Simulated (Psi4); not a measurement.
**BCl (SMILES [B]Cl): CCSD(T)/6-31+G(d,p) (spherical functions, sweep point 5)**

Aim: the energy change on altering one bond length of BCl at CCSD(T)/6-31+G** (spherical functions, sweep point 5), from 2 runs. 

The calculation is run with Psi4 1.11.

## (1) Starting point

The species is BCl (2 atoms), meant as a singlet with charge 0. SMILES: `[B]Cl`. Geometry: relaxed at GFN2-xTB.

Bond lengths: B1–Cl2 1.579 Å.

## (2) The energy at CCSD(T)/6-31+G(d,p) (spherical functions, sweep point 5)

calc.in reads:

```
memory 1600 MB

molecule mol {
  0 1
  B      0.000000     0.000000     0.000000
  Cl     0.000000     0.000000     1.578530
  symmetry c1
}

set {
  reference       rhf
  puream          true
  scf_type        pk
  num_frozen_docc 6
}

e_tot, wfn = energy('ccsd(t)/6-31+G**', return_wfn=True)
```

Started as:

```console
$ psi4 -i calc.in -o calc.out -n 1
```

calc.out:

```text
[...]
  Running in c1 symmetry.
[...]
  Nuclear repulsion =   28.494905327709958
[...]
  Multiplicity = 1
[...]
  Nalpha       = 11
  Nbeta        = 11
[...]
    Number of basis functions: 40
[...]
   @RHF iter   1:  -484.09017329646247   -3.24380e-01   2.19366e-03 DIIS/ADIIS
[...]
   @RHF iter  10:  -484.09885776009395   -1.25056e-12   1.73374e-09 DIIS
[...]
    Orbital Energies [Eh]
    ---------------------
    Doubly Occupied:
       1A   -104.876489     2A    -10.621841     3A     -8.089643
       4A     -8.087009     5A     -8.087009     6A     -7.689854
       7A     -1.204644     8A     -0.696837     9A     -0.550847
      10A     -0.550847    11A     -0.364169
[...]
  @RHF Final Energy:  -484.09885776009395
   => Energetics <=
    Nuclear Repulsion Energy =             28.4949053277099580
    One-Electron Energy =                -723.5491510007930174
    Two-Electron Energy =                 210.9553879129891243
    Total Energy =                       -484.0988577600939493
[...]
 Multipole Moments:
 ------------------------------------------------------------------------------------
     Multipole            Electronic (a.u.)      Nuclear  (a.u.)        Total (a.u.)
 ------------------------------------------------------------------------------------
 L = 1.  Multiply by 2.5417464519 to convert [e a0] to [Debye]
 Dipole X            :          0.0000000            0.0000000            0.0000000
 Dipole Y            :          0.0000000            0.0000000            0.0000000
 Dipole Z            :          0.0553680            0.7989079            0.8542760
 Magnitude           :                                                    0.8542760
[...]
      * MP2 total energy                      = -484.291027216170960
[...]
      * CCSD total energy                     = -484.317782832775833
[...]
      * CCSD(T) total energy                  = -484.325119398675611
[...]
```

It took 3.3 s on 1 thread of AMD EPYC 9R45 (Zen 5), shared host; peak memory 0.2 GiB.

## (3) The distorted shape

calc.dat reads:

```
memory 1.6 GB

molecule system {
  0 1
  B      0.000000     0.000000    -0.315670
  Cl     0.000000     0.000000     1.578530
  units angstrom
  symmetry c1
}

set basis 6-31+G**
set puream true
set scf_type pk
set num_frozen_docc 6

result = energy('ccsd(t)')
print_variables()
```

Started as:

```console
$ psi4 -n 1 calc.dat calc.out
```

calc.out:

```text
[...]
  Running in c1 symmetry.
[...]
  Nuclear repulsion =   23.746205736960192
[...]
  Multiplicity = 1
[...]
  Nalpha       = 11
  Nbeta        = 11
[...]
    Number of basis functions: 40
[...]
   @RHF iter   1:  -484.08688123904733   -6.53662e-01   3.35014e-03 DIIS/ADIIS
[...]
   @RHF iter  10:  -484.10108026914043   -1.93268e-12   3.63356e-09 DIIS
[...]
    Orbital Energies [Eh]
    ---------------------
    Doubly Occupied:
       1A   -104.842414     2A    -10.580444     3A     -8.048077
       4A     -8.046162     5A     -8.046162     6A     -7.754464
       7A     -1.116168     8A     -0.640390     9A     -0.492984
      10A     -0.492984    11A     -0.402413
[...]
  @RHF Final Energy:  -484.10108026914043
   => Energetics <=
    Nuclear Repulsion Energy =             23.7462057369601922
    One-Electron Energy =                -714.7692469894395799
    Two-Electron Energy =                 206.9219609833389768
    Total Energy =                       -484.1010802691404251
[...]
 Multipole Moments:
 ------------------------------------------------------------------------------------
     Multipole            Electronic (a.u.)      Nuclear  (a.u.)        Total (a.u.)
 ------------------------------------------------------------------------------------
 L = 1.  Multiply by 2.5417464519 to convert [e a0] to [Debye]
 Dipole X            :         -0.0000000            0.0000000           -0.0000000
 Dipole Y            :          0.0000000            0.0000000            0.0000000
 Dipole Z            :         -1.0667360            0.9586713           -0.1080647
 Magnitude           :                                                    0.1080647
[...]
      * MP2 total energy                      = -484.288722286419898
[...]
      * CCSD total energy                     = -484.318617608707996
[...]
      * CCSD(T) total energy                  = -484.326332885556837
[...]
```

Run time: 3.3 s. Hardware: 1 thread of AMD EPYC 9R45 (Zen 5), shared host; peak memory 0.2 GiB.

## (4) Results

At CCSD(T)/6-31+G** (spherical functions, sweep point 5), 6 core orbitals frozen:

| quantity | value |
| --- | --- |
| first shape: total energy | -484.32512 Eh |
| first shape: HOMO energy (Hartree–Fock orbitals) | -9.91 eV |
| first shape: LUMO energy (Hartree–Fock orbitals) | 1.47 eV |
| first shape: HOMO–LUMO gap (Hartree–Fock orbitals) | 11.38 eV |
| first shape: correlation energy (6 core orbitals frozen) | -226.3 mEh |
| first shape: (T) correction | -7.34 mEh |
| first shape: T1 diagnostic | 0.016 |
| distorted shape: total energy | -484.32633 Eh |
| distorted shape: HOMO energy (Hartree–Fock orbitals) | -10.95 eV |
| distorted shape: LUMO energy (Hartree–Fock orbitals) | 0.86 eV |
| distorted shape: HOMO–LUMO gap (Hartree–Fock orbitals) | 11.81 eV |
| distorted shape: correlation energy (6 core orbitals frozen) | -225.3 mEh |
| distorted shape: (T) correction | -7.72 mEh |
| distorted shape: T1 diagnostic | 0.020 |
| energy change with the B1–Cl2 bond stretched from 1.579 to 1.894 Å | -0.033 eV |

What this shows: With the B1–Cl2 bond stretched from 1.579 to 1.894 Å the energy falls by 0.03 eV (0.8 kcal/mol). The first shape isn't relaxed at this level, so the change isn't measured from a minimum. The triples (first shape) make up 3.2 % of the correlation energy. The T1 diagnostic (distorted shape) of 0.020 is above the customary mark for such species, so a single reference may not serve. The triples (distorted shape) make up 3.4 % of the correlation energy.
